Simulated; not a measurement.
in.yaml

```yaml
crystal:
  periodic: [false, false, false]
  atoms:
    - {symbol: Cr, position_ang: [0.000000, 0.000000, 0.526779]}
    - {symbol: N, position_ang: [0.000000, 0.000000, -1.633335]}
    - {symbol: H, position_ang: [0.000000, 0.824206, -2.238639]}
    - {symbol: H, position_ang: [0.000000, -0.824206, -2.238639]}
basis:
  gaussian: {orbitals: def2-TZVPP}
total_charge: 1
magnetization: {spin_polarized: false, initial_magnetization: 6}
correlation: {method: fci, electrons: all}
```

```sh
$ dft run in.yaml --threads 1 --pin off --events-out ev --progress --plain --max-ram 2393MiB
```

(1) How does this run end?

Results:

(1) Out of memory. The input was made wrong on purpose (too large for memory), so the run isn't a sound calculation of what was asked.
```
1586 factors; integrals over basis functions are off by at most 1.9e-7 eV
mean field evaluation 1: about -29894.4901 eV, gradient 5.0e1 eV
mean field evaluation 2: about -29894.4924 eV, gradient 5.0e1 eV
mean field evaluation 4: about -29894.9310 eV, gradient 4.4e1 eV
mean field evaluation 8: about -29898.0998 eV, gradient 4.0e0 eV
mean field evaluation 16: about -29898.3224 eV, gradient 4.1e-4 eV
mean field evaluation 32: about -29897.2111 eV, gradient 1.2e-3 eV
mean field evaluation 64: about -29897.1990 eV, gradient 1.2e0 eV
mean field evaluation 96: about -29896.8260 eV, gradient 3.4e0 eV
mean field evaluation 128: about -29898.3222 eV, gradient 2.6e-1 eV
mean field -29898.32242246 eV, -1098.7430832147 hartree, gradient 1.5e-6 eV, S^2 12.000000; 12 other end points of the search recorded, 0 dependent functions left out
mean field evaluation 160: about -29898.4684 eV, gradient 4.4e-2 eV
mean field evaluation 192: about -29897.6961 eV, gradient 3.4e0 eV
mean field evaluation 224: about -29897.8963 eV, gradient 9.3e0 eV
reference -29898.32242246 eV, -1098.7430832147 hartree; 19, 13 occupied and 104, 110 virtual orbitals, 1586 factors
Error: with its determinants' occupation strings, the run needs more than 1.7e10 GiB of memory, and 2.33 GiB are given
refused for memory
```

The run behind this (4 atoms in its input) lasted 46 s of wall time on one thread of Intel Xeon at 2.6 GHz. The host was shared with other jobs. The program was a development build.
